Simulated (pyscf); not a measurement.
5 gas-phase steps of one pattern: four-centre exchange on the singlet surface, Al–H + H–O or Ga–H + H–O or H–In + H–O broken and Al–O + H–H or Ga–O + H–H or H–H + In–O formed. Optimised with ωB97X-D3(BJ)/def2-SVP in PySCF. Electronic energies in kcal/mol, between the relaxed ends of the descent from the saddle (adducts or complexes of the species named), with the reactant end as zero; ΔE‡ and ΔE at ωB97X-D3(BJ)/def2-TZVP. Rows were drawn at random from the steps of this pattern with a verified saddle, stable references and a bound adduct at one end at least.

```tsv
row	step	ΔE	ΔE‡
1	H₂Al–PH₂ + H₂O → HO–AlH–PH₂ + H₂	-8.8	16.9
2	Cl–GaH₂ + HO–SiH₃ → H₃Si–O–GaH–Cl + H₂	-0.2	?
3	HO–GaH₂ + H₂O → HO–GaH–OH + H₂	+3.5	28.4
4	HO–GaH–OH + H₂O → HO–Ga(OH)–OH + H₂	+6.0	31.4
5	H₂N–InH₂ + H₂O -> H₂N–InH–OH + H₂	+6.1	26.3
```

### Question
From a straight line through the complete rows, estimate the missing barrier and say how far the line can be trusted.

### Answer
Over the 4 complete rows the means are +1.7 (ΔE) and 25.7 (ΔE‡); least squares gives b = 0.82 and a = 24.4 kcal/mol, with residuals of 2.0 kcal/mol (root mean square; largest 3.1, row 5). For row 2: 24.4 + 0.82 × (-0.2) = 24.2 kcal/mol. The computed barrier is 26.2 kcal/mol, 2.0 over the line. The scatter is small against the spread of the barriers (16.9 to 31.4), but the slope rests almost wholly on row 1: the other three rows lie close together in ΔE and show no clear trend. With so few rows the line is a rough guide only. Each barrier is that of the saddle found. Elements up to Kr have no core potential and no relativistic terms here. Elements past Kr carry the def2 core potentials, without spin-orbit coupling.
